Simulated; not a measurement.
Cost and result for the atomization energy of C$_{5}$H$_{9}$N, SMILES `C1=CCNCC1` (15 atoms, 15 bonds).

```xyz
15

C    -1.347    0.118   -0.407
C    -0.871    1.133    0.305
C     0.522    1.140    0.862
N     1.209   -0.137    0.779
C     0.964   -0.796   -0.492
C    -0.512   -1.075   -0.757
H    -2.372    0.143   -0.767
H    -1.493    2.002    0.502
H     0.502    1.454    1.910
H     1.119    1.901    0.340
H     0.886   -0.735    1.530
H     1.353   -0.141   -1.281
H     1.548   -1.719   -0.532
H    -0.846   -1.949   -0.181
H    -0.664   -1.340   -1.810
```

Charge 0, multiplicity 1. All single points use the PBE0-D4/def2-TZVP geometry. Program: an electronic-structure code. All runs use 2 threads of an AMD EPYC 7R13 on a shared host and a share of an NVIDIA H100 80 GB. Times are those of one run each, without the atoms' runs, and a repeat can differ threefold. Electronic energies, without spin–orbit coupling; frozen cores. CCSD(T)/CBS adds CCSD(T) − MP2 in def2-TZVPP to the MP2 limit, and its time is that of the two runs behind it. T1 = 0.010. B3LYP takes the VWN-RPA correlation (the form of Gaussian; ORCA's B3LYP/G). HSE06 is the plane-wave form, built on full-range PBE exchange.

CCSD(T)/CBS is a level of theory with its own doubt, some kJ/mol a heavy atom from the limit and from the frozen cores, so smaller differences don't rank the functionals.

| level | functions | wall time |
| --- | --- | --- |
| r2SCANh-D4/def2-TZVPP | 312 | 2.5 s |
| PBE0-D4/def2-TZVPP | 312 | 2.6 s |
| B3LYP-D4/def2-TZVPP (with forces) | 312 | 2.7 s |
| revPBE-D4/def2-TZVPP | 312 | 2.9 s |
| BLYP-D4/def2-TZVPP | 312 | 3.3 s |
| CCSD(T)/def2-SVP | 129 | 3.5 s |
| ωB97X-V/def2-TZVPP | 312 | 4.1 s |
| HSE06-D4/def2-TZVPP | 312 | 4.6 s |
| B2PLYP/def2-TZVPP | 312 | 4.9 s |
| CCSD(T)/def2-TZVPP | 312 | 5.5 s |
| MP2/def2-QZVPP | 612 | 6 s |
| ωB97M-V/def2-TZVPP (with forces) | 312 | 9 s |
| CCSD(T)/CBS(def2) | – | 12 s |

Question: What atomization energy does each give, and how far from CCSD(T)/CBS? (Estimate.)

Answer: The calculation gave: 
| level | atomization (kJ/mol) | difference from CCSD(T)/CBS | per bond |
| --- | --- | --- | --- |
| r2SCANh-D4/def2-TZVPP | 6195.6 | -11.8 | -0.8 |
| PBE0-D4/def2-TZVPP | 6288.0 | 80.6 | 5.4 |
| B3LYP-D4/def2-TZVPP (with forces) | 6229.1 | 21.7 | 1.4 |
| revPBE-D4/def2-TZVPP | 6242.8 | 35.4 | 2.4 |
| BLYP-D4/def2-TZVPP | 6214.7 | 7.3 | 0.5 |
| CCSD(T)/def2-SVP | 5957.6 | -249.8 | -16.7 |
| ωB97X-V/def2-TZVPP | 6232.6 | 25.2 | 1.7 |
| HSE06-D4/def2-TZVPP | 6292.3 | 84.9 | 5.7 |
| B2PLYP/def2-TZVPP | 6159.3 | -48.1 | -3.2 |
| CCSD(T)/def2-TZVPP | 6059.4 | -148.0 | -9.9 |
| MP2/def2-QZVPP | 6240.8 | 33.4 | 2.2 |
| ωB97M-V/def2-TZVPP (with forces) | 6239.0 | 31.6 | 2.1 |
| CCSD(T)/CBS(def2) | 6207.4 | 0.0 | 0.0 |

From PBE to PBE0 (25 % exact exchange), in def2-TZVPP and without D4, the atomization energy moves by −96.9 kJ/mol: exact exchange takes away binding that semilocal exchange gives to molecules. Leaving LDA and LC-ωPBE aside and taking each functional with its dispersion term where it has one, the values, not all of them listed here, spread over 335.3 kJ/mol, from BHLYP-D4 to PBE-D4. LDA lies +790.7 kJ/mol from PBE without D4, its usual overbinding. The D4 term adds +52.1 kJ/mol with B3LYP and +27.3 kJ/mol with PBE0; it sums over pairs of atoms, weighted by their polarisabilities, and B3LYP, whose exchange is more repulsive, gets the larger term.
